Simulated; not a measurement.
```yaml
crystal:
  periodic: [false, false, false]
  atoms:
    - {symbol: C, position_ang: [0.000000, 0.000000, 0.000000]}
    - {symbol: Br, position_ang: [1.119315, 1.120875, 1.120714]}
    - {symbol: Br, position_ang: [-1.122768, -1.118247, 1.119886]}
    - {symbol: Br, position_ang: [-1.117830, 1.119727, -1.123341]}
    - {symbol: Br, position_ang: [1.121282, -1.122355, -1.117259]}
basis:
  gaussian: {orbitals: def2-TZVP}
hamiltonian: {xc: pbe0}
relax: {f_tol: 0.004, max_steps: 80}
```

```sh
$ dft run in.yaml --threads 1 --pin off --events-out ev --progress --plain --max-ram 2176MiB
```

Steps of the relaxation (energy above the last step; positions in Å, forces in eV/Å):

```
5
step 1, 2.4 meV
C     0.000    0.000    0.000    0.000    0.000    0.000
Br    1.119    1.121    1.121   -0.094   -0.094   -0.094
Br   -1.123   -1.118    1.120    0.094    0.094   -0.094
Br   -1.118    1.120   -1.123    0.094   -0.094    0.094
Br    1.121   -1.122   -1.117   -0.094    0.094    0.094
```

```
5
step 2, 0.1 meV
C     0.000    0.000    0.000    0.000    0.000    0.000
Br    1.116    1.117    1.117   -0.015   -0.015   -0.015
Br   -1.119   -1.115    1.116    0.015    0.015   -0.015
Br   -1.114    1.116   -1.120    0.015   -0.015    0.015
Br    1.118   -1.119   -1.114   -0.015    0.015    0.015
```

```
5
step 3, 0.0 meV
C     0.000    0.000    0.000    0.000    0.000    0.000
Br    1.115    1.117    1.116    0.000    0.000    0.000
Br   -1.119   -1.114    1.116    0.000    0.000    0.000
Br   -1.114    1.115   -1.119    0.000    0.000    0.000
Br    1.117   -1.118   -1.113    0.000    0.000    0.000
```

Close pairs at the end: C1–Br5 1.933 Å, C1–Br2 1.933 Å, C1–Br3 1.933 Å, C1–Br4 1.933 Å, Br4–Br5 3.157 Å, Br3–Br5 3.157 Å, Br2–Br4 3.157 Å, Br2–Br3 3.157 Å, Br2–Br5 3.157 Å, Br3–Br4 3.157 Å.

A stationary point of restricted PBE0 after 3 steps (its stability towards spin polarisation wasn't tested); no frequencies were run, so it isn't proven a minimum. 79 s on 1 thread of Intel Xeon 6975P-C, shared host.
